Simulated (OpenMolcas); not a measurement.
# A workflow on BNH2 (SMILES B[N])

We compute the energy (UHF/STO-3G), then a single-point energy (CASSCF(2,2)/STO-3G), then a single-point energy (CASPT2(2,2)/STO-3G), then the energy (SC-NEVPT2(2,2)/STO-3G), then a single-point energy (MRCI(2,2)/STO-3G) of BNH2. 

The calculation is run with OpenMolcas 26.06.

## Step 1: The molecule

BNH2: 4 atoms, total charge 0, spin state triplet. SMILES: `B[N]`. Geometry: relaxed at GFN2-xTB.

Bond lengths: B1–N2 1.312 Å, B1–H3 1.184 Å, B1–H4 1.184 Å. Angles: N2–B1–H3 118.7°, N2–B1–H4 118.7°, H3–B1–H4 122.6°.

## Step 2: A single-point energy at UHF/STO-3G (run 1)

Contents of input.xyz:

```xyz
4

B     -0.035750     0.006580    -0.023930
N      1.041780    -0.191660     0.697680
H     -1.056920    -0.473990     0.334600
H      0.050890     0.659060    -1.008340
```

Contents of step1.input:

```
&GATEWAY
 BasLib
 $CurrDir
 Coord
 input.xyz
 Basis
 STO-3G
 Group
 NoSym

&SEWARD

&SCF
 UHF
 Spin
 3
 Scramble
 0.25
 PrOrbitals
 1 1
```

The basis set STO-3G is read from a file made from the Basis Set Exchange's data (not shown).

Command:

```
export MOLCAS_MEM=1860
pymolcas step1.input > step1.log
```

Log (excerpt; [...] marks lines left out):

```text
--- Start Module: gateway ---
[...]
--- Stop Module: gateway /rc=_RC_ALL_IS_WELL_ ---
--- Start Module: seward ---
[...]
      Basis functions           12
--- Stop Module: seward /rc=_RC_ALL_IS_WELL_ ---
--- Start Module: scf ---
[...]
       Convergence after  20 Iterations
[...]
::    Total SCF energy                                -79.1871764781
[...]
      Total spin, S                                     1.0020657912
[...]
      Total electronic charge=   14.000000
      Total            charge=   -0.000000
[...]
      Dipole Moment (debye):
      Origin of the operator (angstrom)=    0.4877   -0.0897    0.3266
                   X= -7.2047E-01               Y=  1.3259E-01               Z= -4.8245E-01           Total=  8.7717E-01
      Quadrupole Moment (debye*angstrom):
[...]
--- Stop Module: scf /rc=_RC_ALL_IS_WELL_ ---
[...]
```

Run time: 1.9 s. Hardware: 1 thread of Arm Neoverse V1, shared host; peak memory 0.37 GiB.

## Step 3: A single-point energy at CASSCF(2,2)/STO-3G (run 2)

input.xyz is that of step 2.

Contents of step2.inp:

```
* BH2N CASSCF
>>> EXPORT MOLCAS_PRINT=2
&GATEWAY
BasLib = $CurrDir
Coord = input.xyz
Basis = STO-3G
Group = NoSym
&SEWARD
&RASSCF
FileOrb = $CurrDir/step1.UnaOrb
Spin = 3
Nactel = 2 0 0
Inactive = 6
Ras2 = 2
OrbListing = Nothing
OrbAppear = Compact
```

The basis set STO-3G is read from a file made from the Basis Set Exchange's data (not shown).

Command:

```
export MOLCAS_MEM=1860
pymolcas step2.inp > step2.log
```

Log (excerpt; [...] marks lines left out):

```text
--- Start Module: gateway ---
[...]
--- Stop Module: gateway /rc=_RC_ALL_IS_WELL_ ---
--- Start Module: seward ---
[...]
      Basis functions           12
--- Stop Module: seward /rc=_RC_ALL_IS_WELL_ ---
--- Start Module: rasscf ---
[...]
      Number of active orbitals                  2
[...]
      Spin quantum number                      1.0
[...]
      Active orbitals                            2
[...]
      Number of CSFs                             1
[...]
      Number of root(s) required                 1
[...]
      Convergence after 11 iterations
[...]
      printout of CI-coefficients larger than  0.05 for root  1
      energy=     -79.184230
      conf/sym  11     Coeff  Weight
             1  uu   1.00000 1.00000
      Natural orbitals and occupation numbers for root  1
      sym 1:   1.000000   1.000000
      ************************************************************************************************************************
      *                                                    Final results                                                     *
[...]
::    RASSCF root number  1 Total energy:    -79.18422977
[...]
      Total electronic charge=   14.000000
      Total            charge=   -0.000000
[...]
      Dipole Moment (debye):
      Origin of the operator (angstrom)=    0.4877   -0.0897    0.3266
                   X= -6.9080E-01               Y=  1.2728E-01               Z= -4.6208E-01           Total=  8.4078E-01
      Quadrupole Moment (debye*angstrom):
[...]
--- Stop Module: rasscf /rc=_RC_ALL_IS_WELL_ ---
[...]
```

Run time: 1.7 s. Hardware: 1 thread of Arm Neoverse V1, shared host; peak memory 0.37 GiB.

## Step 4: A single-point energy at CASPT2(2,2)/STO-3G (run 3)

input.xyz is that of step 3.

Contents of step3.input:

```
* BH2N CASPT2

&GATEWAY
 BasLib
 $CurrDir
 Coord
 input.xyz
 Basis
 STO-3G
 Group
 NoSym

&SEWARD

&RASSCF
 FileOrb
 $CurrDir/step2.RasOrb
 Spin
 3
 Nactel
 2 0 0
 Inactive
 6
 Ras2
 2
 OrbListing
 Nothing
 OrbAppear
 Compact

&CASPT2
 Imaginary
 0.1
 Frozen
 2
```

The basis set STO-3G is read from a file made from the Basis Set Exchange's data (not shown).

Command:

```
export MOLCAS_MEM=1860
pymolcas step3.input > step3.log
```

Log (excerpt; [...] marks lines left out):

```text
--- Start Module: gateway ---
[...]
--- Stop Module: gateway /rc=_RC_ALL_IS_WELL_ ---
[...]
      Basis functions           12
[...]
--- Start Module: rasscf ---
[...]
      Number of active orbitals                  2
[...]
      Spin quantum number                      1.0
[...]
      Active orbitals                            2
[...]
      Number of CSFs                             1
[...]
      Number of root(s) required                 1
[...]
      Convergence after  4 iterations
[...]
      printout of CI-coefficients larger than  0.05 for root  1
      energy=     -79.184230
      conf/sym  11     Coeff  Weight
             1  uu   1.00000 1.00000
      Natural orbitals and occupation numbers for root  1
      sym 1:   1.000000   1.000000
      ************************************************************************************************************************
      *                                                    Final results                                                     *
[...]
::    RASSCF root number  1 Total energy:    -79.18422978
[...]
      Total electronic charge=   14.000000
      Total            charge=   -0.000000
[...]
      Dipole Moment (debye):
      Origin of the operator (angstrom)=    0.4877   -0.0897    0.3266
                   X= -6.9071E-01               Y=  1.2731E-01               Z= -4.6221E-01           Total=  8.4079E-01
      Quadrupole Moment (debye*angstrom):
[...]
--- Stop Module: rasscf /rc=_RC_ALL_IS_WELL_ ---
--- Start Module: caspt2 ---
[...]
 ###    WARNING: User changed nr of frozen orbitals.                         ###
 ###############################################################################
[...]
      E2 (Variational):          -0.0494870680
      Total energy:             -79.2337168440
[...]
      Reference weight:           0.97908
[...]
::    CASPT2 Root  1     Total energy:    -79.23371684
[...]
--- Stop Module: caspt2 /rc=_RC_ALL_IS_WELL_ ---
[...]
```

Run time: 1.7 s. Hardware: 1 thread of Arm Neoverse V1, shared host; peak memory 0.37 GiB.

[end of part 1 of 2]
